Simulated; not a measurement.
One change: `NPNCF` becomes `O=CNCF`.

PBE0-D4/def2-TZVP geometries, multiplicity 1. Each molecule was computed in one conformer, which needn't be the lowest.

```csv
property,`NPNCF`
LUMO energy (PBE0/def2-TZVPP) / eV,0.55
size of the dipole moment (PBE/def2-TZVPP) / D,1.13
HOMO–LUMO gap (PBE0/def2-TZVPP) / eV,7.67
HOMO energy (ωB97M-V/def2-TZVPP) / eV,-9.37
size of the dipole moment (ωB97M-V/def2-TZVPP) / D,1.15
HOMO energy (PBE/def2-TZVPP) / eV,-5.88
```

(1) What does the change do to each property? (An estimate is asked.)

## Answers

(1) The calculation gave: 
```tsv
property	`O=CNCF`	shift
LUMO energy (PBE0/def2-TZVPP) / eV	0.00	-0.55
size of the dipole moment (PBE/def2-TZVPP) / D	3.63	2.50
HOMO–LUMO gap (PBE0/def2-TZVPP) / eV	7.96	0.29
HOMO energy (ωB97M-V/def2-TZVPP) / eV	-10.40	-1.03
size of the dipole moment (ωB97M-V/def2-TZVPP) / D	3.80	2.65
HOMO energy (PBE/def2-TZVPP) / eV	-6.30	-0.42
```

With PBE0 the HOMO falls by 0.84 eV and the LUMO falls by 0.55 eV, so the gap widens by about 0.29 eV. PBE moves the HOMO by -0.42 eV and ωB97M-V by -1.03 eV. The zero-point energy changes by -44.5 kJ/mol with -6 modes. Dipoles are sizes alone; their direction can turn.

Positive LUMOs are unbound, so they and the gaps depend on the basis.

Wall times of runs on species here (9 to 11 atoms): PBE0-D4/def2-TZVPP single point (2 runs), 1.1 to 2.7 s each; B97M-V/def2-TZVPP single point (2 runs), 2.9 to 8 s each; PBE0-D4/def2-TZVP relaxation (2 runs), 12 to 81 s each; PBE0-D4/def2-TZVP vibrational analysis (2 runs), 57 s to 2 min each. They ran on 2 to 4 threads of AMD EPYC 7B13 or AMD EPYC 9R45. The hosts were shared, and the program was a development build.
